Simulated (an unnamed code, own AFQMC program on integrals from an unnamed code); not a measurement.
Two steps: the unnamed code writes the Fock matrix and Cholesky factors of the valence space, and afqmc projects on them the lowest state that overlaps trial and start.

```yaml
crystal:
  periodic: [false, false, false]
  atoms:
    - {symbol: C, position_ang: [1.595769, -0.431444, 1.185155]}
    - {symbol: C, position_ang: [0.638205, -0.208823, 0.470322]}
    - {symbol: Si, position_ang: [-0.782579, 0.130594, -0.592062]}
    - {symbol: F, position_ang: [-1.519540, -1.250391, -0.956378]}
    - {symbol: Cl, position_ang: [-0.187698, 0.998837, -2.333131]}
    - {symbol: Cl, position_ang: [-2.126691, 1.322834, 0.362396]}
    - {symbol: H, position_ang: [2.443833, -0.629608, 1.817997]}
basis:
  gaussian: {orbitals: def2-SVP}
total_charge: 1
magnetization: {spin_polarized: true, initial_magnetization: 1}
correlation: {method: ccsd_t, electrons: outside_noble_gas, hamiltonian_folder: ham}
```

```sh
$ dft run in.yaml --threads 1 --pin off --events-out ev --progress --plain --max-ram 16896MiB --backend cuda --devices 0, --max-vram 18GiB
```

afqmc runs on the folder ham with

```
--method phaseless --trial cisd --walkers 1700 --populations 20 --least-time 60 --time-step 0.005 --steps-per-block 50 --equilibration-blocks 28 --max-blocks 4000 --target-error 0.00034 --factor-cut 1e-05 --start spin_pure --seed 231 --release-times 0.2,0.4,0.6 --release-step 0.02 --release-every 5 --taylor-order 6
```

Times are imaginary, in 1/Eh. The walk had a cap of 369 s. With eight or more populations the least sampling time is a fifth of least-time, and the error comes from their spread.

Output of the walk:

```
orbitals 83  electrons 17 16  factors 660 of 951
reference energy -1382.90491730 Eh
CCSD correlation -0.78345225 Eh in 23 cycles, weight of the determinant in the CISD state 0.7279
energy of the start -1383.688015 Eh
 block  time / (1/Eh)  mean weight  energy / Eh
     1     0.250  0.9998  -1383.653603
     2     0.500  0.9991  -1383.671319
     3     0.750  1.0001  -1383.684411
     4     1.000  1.0002  -1383.694130
     5     1.250  1.0005  -1383.702031
     8     2.000  1.0005  -1383.712645
    11     2.750  1.0000  -1383.713029
    26     6.500  0.9999  -1383.708795
    41    10.250  1.0005  -1383.710612
    56    14.000  1.0000  -1383.720076
    71    17.750  1.0008  -1383.721752
    86    21.500  1.0000  -1383.717147
   101    25.250  1.0006  -1383.722405
   116    29.000  1.0001  -1383.718042
   131    32.750  1.0002  -1383.713693
   146    36.500  0.9998  -1383.716381
   151    37.750  1.0003  -1383.731413
   161    40.250  0.9997  -1383.712471
   176    44.000  0.9994  -1383.718627
   191    47.750  0.9995  -1383.723719
   196    49.000  1.0000  -1383.707857
   201    50.250  1.0006  -1383.731308
error from the spread of 20 populations
released: time / (1/Eh)  energy / Eh  error  mean overlap
  0.20  -1383.718130  0.000929  1.0005
  0.40  -1383.718866  0.001013  0.9995
  0.60  -1383.719283  0.001174  1.0003
energy -1383.718111 +/- 0.000704 Eh
(rows thinned)
```

The run passed its tests (sampling time, drift between the halves within three errors, error under three times the target), which doesn't prove that it has relaxed, ending at its cap on processor time.

Against this walk (error 19.2 meV) on the same determinant: CCSD(T) 194.9 meV higher. The error is statistical and leaves out the bias of the constraint. None of these is a sure reference here. Released to 0.60 1/Eh the energy moves by -32 ± 37 meV (both errors), within twice the noise.

Cautions: constraint bias not in the error; error above the target (19.2 against 9.3 meV).

The walk took 6.2 min on 1 × NVIDIA H100 80GB HBM3 with 2 threads of AMD EPYC 7R13 Processor (Zen 3), with other jobs on the host (the card was shared). The log's last line is the phaseless energy.
